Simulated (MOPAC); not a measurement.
# PM6-D3 (COSMO toluene) run of SiNH4O (SMILES N[SiH2][O])

Aim: the vertical ionisation energy of SiNH4O at PM6-D3 (COSMO toluene), from 2 runs. Input form: an ASE script.

The results are computed with MOPAC 23.2.5.

9 further runs of the same task are left out: 5 that didn't finish, 4 set aside as unsound or not needed.

## Step 1: The system as given

SiNH4O: 7 atoms, total charge 0, spin state doublet. SMILES: `N[SiH2][O]`. Geometry: relaxed at GFN2-xTB. This is one conformer, not always the lowest.

Bond lengths: N1–Si2 1.745 Å, Si2–O3 1.519 Å, N1–H4 1.004 Å, N1–H5 1.005 Å, Si2–H6 1.495 Å, Si2–H7 1.494 Å. Angles: N1–Si2–O3 119.9°, N1–Si2–H6 98.3°, N1–Si2–H7 98.3°, O3–Si2–H6 118.9°, O3–Si2–H7 118.8°, Si2–N1–H4 125.2°, Si2–N1–H5 122.2°, H6–Si2–H7 98.1°, H4–N1–H5 112.6°.

## Step 2: Energy and forces at PM6-D3 (COSMO toluene)

Contents of job.py:

```python
from ase.calculators.mopac import MOPAC
from ase import Atoms

atoms = Atoms(
    ['N', 'Si', 'O', 'H', 'H', 'H', 'H'],
    positions=[
        [-0.897690, 0.061030, -0.461110],
        [0.598010, -0.145180, 0.414150],
        [0.692030, -1.184040, 1.518940],
        [-1.048420, 0.721570, -1.202630],
        [-1.714650, -0.487990, -0.260340],
        [0.851530, 1.289310, 0.748180],
        [1.519180, -0.254700, -0.757190],
    ],
)
calc = MOPAC(label="job", method="PM6-D3", task="1SCF GRADIENTS EPS=2.37 SCFCRT=1D-5 RHF PL FOCK AUX(PRECISION=9) THREADS=1 DOUBLET")
atoms.calc = calc
e = atoms.get_potential_energy()
print("energy / eV: %.6f" % e)
print("forces (eV/A):")
for sym, f in zip(atoms.get_chemical_symbols(), atoms.get_forces()):
    print(f"{sym:2s} {f[0]:10.5f} {f[1]:10.5f} {f[2]:10.5f}")
print("heat of formation (kcal/mol): %.4f" % (calc.get_final_heat_of_formation() / 0.0433641153))
```

On the command line:

```console
$ export ASE_MOPAC_COMMAND="mopac PREFIX.mop > /dev/null 2>&1"
$ python job.py
```

Standard output:

```text
energy / eV: -1.152493
forces (eV/A):
N     0.11270   -0.08465    0.14784
Si    0.89106   -0.57436    0.96821
O    -0.03607    1.23298   -1.27405
H    -0.04789    0.19545   -0.22478
H    -0.39474   -0.09724   -0.07536
H    -0.25613   -0.34815    0.21902
H    -0.26892   -0.32402    0.23911
heat of formation (kcal/mol): -26.5771
```

The calculator wrote job.mop:

```
PM6-D3 1SCF GRADIENTS EPS=2.37 SCFCRT=1D-5 RHF PL FOCK AUX(PRECISION=9) THREADS=1 DOUBLET DISP RELSCF=0.0001 
Title: ASE calculation

 N  -0.89769 1 0.06103 1 -0.46111 1
 Si 0.59801 1 -0.14518 1 0.41415 1
 O  0.69203 1 -1.18404 1 1.51894 1
 H  -1.04842 1 0.72157 1 -1.20263 1
 H  -1.71465 1 -0.48799 1 -0.26034 1
 H  0.85153 1 1.28931 1 0.74818 1
 H  1.51918 1 -0.2547 1 -0.75719 1
```

It took 0.2 s on 1 thread of Arm Neoverse V2, shared host.

## Step 3: The singlet cation

Contents of mol.xyz:

```xyz
7

N     -0.897690     0.061030    -0.461110
Si     0.598010    -0.145180     0.414150
O      0.692030    -1.184040     1.518940
H     -1.048420     0.721570    -1.202630
H     -1.714650    -0.487990    -0.260340
H      0.851530     1.289310     0.748180
H      1.519180    -0.254700    -0.757190
```

Contents of calc.py:

```python
from ase.calculators.mopac import MOPAC
from ase.io import read

atoms = read("mol.xyz")
calc = MOPAC(label="job", method="PM6-D3", task="1SCF GRADIENTS SCFCRT=1D-5 PL FOCK EPS=2.37 THREADS=1 AUX(PRECISION=6)", charge=1)
atoms.calc = calc
e = atoms.get_potential_energy()
print(f"heat of formation: {e:.6f} eV")
print("forces (eV/A):")
for sym, f in zip(atoms.get_chemical_symbols(), atoms.get_forces()):
    print(f"{sym:2s} {f[0]:10.5f} {f[1]:10.5f} {f[2]:10.5f}")
print("dipole (e A):", atoms.get_dipole_moment().round(4))
print("heat of formation (kcal/mol): %.4f" % (calc.get_final_heat_of_formation() / 0.0433641153))
```

On the command line:

```console
$ export ASE_MOPAC_COMMAND="mopac PREFIX.mop > /dev/null 2>&1"
$ python calc.py
```

Standard output:

```text
heat of formation: 8.410663 eV
forces (eV/A):
N     1.52124    0.45093    0.23388
Si   -1.18558   -2.88674    2.39861
O     0.48590    1.40736   -1.21921
H    -0.32644    0.32869   -0.49388
H    -0.71681   -0.20373   -0.10370
H    -0.00904    0.73040   -0.14187
H     0.23074    0.17308   -0.67382
dipole (e A): [-0.4813  1.3095 -1.551 ]
heat of formation (kcal/mol): 193.9544
```

The calculator wrote job.mop:

```
PM6-D3 1SCF GRADIENTS SCFCRT=1D-5 PL FOCK EPS=2.37 THREADS=1 AUX(PRECISION=6) DISP RELSCF=0.0001 CHARGE=1 
Title: ASE calculation

 N  -0.89769 1 0.06103 1 -0.46111 1
 Si 0.59801 1 -0.14518 1 0.41415 1
 O  0.69203 1 -1.18404 1 1.51894 1
 H  -1.04842 1 0.72157 1 -1.20263 1
 H  -1.71465 1 -0.48799 1 -0.26034 1
 H  0.85153 1 1.28931 1 0.74818 1
 H  1.51918 1 -0.2547 1 -0.75719 1
```

Wall time 0.54 s (1 thread of Arm Neoverse V2, shared host).

## Step 4: Results

Level: PM6-D3 (COSMO toluene).

| quantity | value |
| --- | --- |
| doublet SiNH4O: total energy | -21.96979 Eh |
| doublet SiNH4O: dipole moment | 7.62 D |
| doublet SiNH4O: dispersion energy | -3.59 kJ/mol |
| doublet SiNH4O: heat of formation at this unrelaxed shape | -26.6 kcal/mol |
| doublet SiNH4O: largest force on an atom | 1.773 eV/Å |
| singlet cation: total energy | -21.61835 Eh |
| singlet cation: HOMO energy | -14.10 eV |
| singlet cation: LUMO energy | -8.07 eV |
| singlet cation: HOMO–LUMO gap | 6.03 eV |
| singlet cation: dispersion energy | -3.59 kJ/mol |
| singlet cation: heat of formation at this unrelaxed shape | 194.0 kcal/mol |
| singlet cation: largest force on an atom | 3.936 eV/Å |
| vertical ionisation energy (to the singlet cation) | 9.563 eV |

The vertical ionisation energy comes to 9.56 eV (221 kcal/mol). The largest force (doublet SiNH4O) is 1.77 eV/Å: the shape isn't a stationary point for this species at this level. The continuum is in equilibrium with both charges, so this lies below a true vertical value in solution, where the slow polarisation stays frozen. Only the singlet of the ionised species was computed; a triplet could lie lower.
